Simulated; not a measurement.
The gradient vanishes at this geometry of SiF4.

```xyz
5

Si     0.0000     0.0000     0.0000
F      1.6057     0.0000     0.0000
F      0.0000     1.6057     0.0000
F     -1.6057     0.0000     0.0000
F      0.0000    -1.6057     0.0000
```
Charge 0, spin multiplicity 1.

Problem. Minimum or saddle, according to B3LYP (VWN5)/def2-TZVP, restricted?

Solution. First-order saddle, 223i cm⁻¹. Vibrational wavenumbers (cm⁻¹): 223i, 460, 460, 461, 487, 627 (the lowest ones). The lowest imaginary mode moves mainly F2, F3, F4, F5. Stepping along it and relaxing lowers the energy by 263.9 kJ/mol: the bonds are kept, in a shape that is tetrahedral (that point against this one: sorted bond angles differing by up to 71°), and the point group is then Td (minimum).
